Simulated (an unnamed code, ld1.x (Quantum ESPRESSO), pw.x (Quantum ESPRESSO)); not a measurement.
**pw.x on fcc At: one setting changed**

Potential: norm-conserving Troullier–Martins (Kleinman–Bylander form), ld1.x (Quantum ESPRESSO) 7.5, PBEsol; core [Xe] 4f14, reference 5d10 6s2 6p4; waves: 6p (bound): rc 1.75 bohr; 5d (bound): rc 1.80 bohr; 6s (bound): rc 1.55 bohr; local part: the s channel; core correction: a·sin(br)/r model core inside 1.02 bohr.

The reference run (k-mesh 11³, cutoffs 145/580 Ry, Fermi–Dirac 0.01 Ry, mixing_beta 0.4, conv_thr 1e-9, no spin) gives 0.33 GPa at 36.095 Å³/atom, where all-electron LAPW gives -0.05 GPa. This run, with its own iteration cap, changes ecutrho/ecutwfc to 6.

```
&control
  calculation='scf', prefix='x', pseudo_dir='./', outdir='./tmp', tstress=.true., disk_io='none'
/
&system
  ibrav=0, nat=1, ntyp=1, ecutwfc=145, ecutrho=870, nbnd=17,
  occupations='smearing', smearing='fd', degauss=0.01
/
&electrons
  conv_thr=1e-09, mixing_beta=0.4, electron_maxstep=50
/
ATOMIC_SPECIES
At 1.0 At.UPF
CELL_PARAMETERS angstrom
  0.00000000 2.62304465 2.62304465
  2.62304465 0.00000000 2.62304465
  2.62304465 2.62304465 0.00000000
ATOMIC_POSITIONS crystal
At 0.0000 0.0000 0.0000
K_POINTS automatic
11 11 11 0 0 0
```

```bash
pw.x < At.scf.in > At.scf.out
```

Q: How does the run end?

A: It converges in 7 iterations; the free energy moves by +2.7 meV/atom and the pressure by +0.04 GPa.

```
Message from routine setup:
     using ibrav=0 with symmetry is DISCOURAGED, use correct ibrav instead
     lattice parameter (alat)  =       7.0100  a.u.
     unit-cell volume          =     243.5811 (a.u.)^3
     number of electrons       =        17.00
     number of Kohn-Sham states=           17
     kinetic-energy cutoff     =     145.0000  Ry
     charge density cutoff     =     870.0000  Ry
     scf convergence threshold =      1.0E-09
     Exchange-correlation= PBESOL
     number of k points=    56  Fermi-Dirac smearing, width (Ry)=  0.0100
     iteration #  1     ecut=   145.00 Ry     beta= 0.40
     total energy              =    -211.48596729 Ry
     estimated scf accuracy    <       0.64808602 Ry
     iteration #  2     ecut=   145.00 Ry     beta= 0.40
     total energy              =    -211.50136687 Ry
     estimated scf accuracy    <       0.06706986 Ry
     iteration #  3     ecut=   145.00 Ry     beta= 0.40
     total energy              =    -211.51762781 Ry
     estimated scf accuracy    <       0.00015072 Ry
     iteration #  4     ecut=   145.00 Ry     beta= 0.40
     total energy              =    -211.51764690 Ry
     estimated scf accuracy    <       0.00001972 Ry
     iteration #  5     ecut=   145.00 Ry     beta= 0.40
     total energy              =    -211.51765021 Ry
     estimated scf accuracy    <       0.00000148 Ry
     iteration #  6     ecut=   145.00 Ry     beta= 0.40
     total energy              =    -211.51765016 Ry
     estimated scf accuracy    <       0.00000019 Ry
     iteration #  7     ecut=   145.00 Ry     beta= 0.40
     the Fermi energy is     9.5597 ev
!    total energy              =    -211.51765019 Ry
     estimated scf accuracy    <          6.0E-10 Ry
     smearing contrib. (-TS)   =      -0.00568141 Ry
     The total energy is F=E-TS. E is the sum of the following terms:
     one-electron contribution =     -79.89974013 Ry
     hartree contribution      =      46.39643052 Ry
     xc contribution           =     -44.35231679 Ry
     ewald contribution        =    -133.65634238 Ry
     convergence has been achieved in   7 iterations
          total   stress  (Ry/bohr**3)                   (kbar)     P=        3.69
     Message from routine punch:
     Nothing written, as per user request (disk_io='none')
```

The run took about 73 s on one core of a shared host (Neoverse-V2, 32 threads, 247 GiB, load 14).
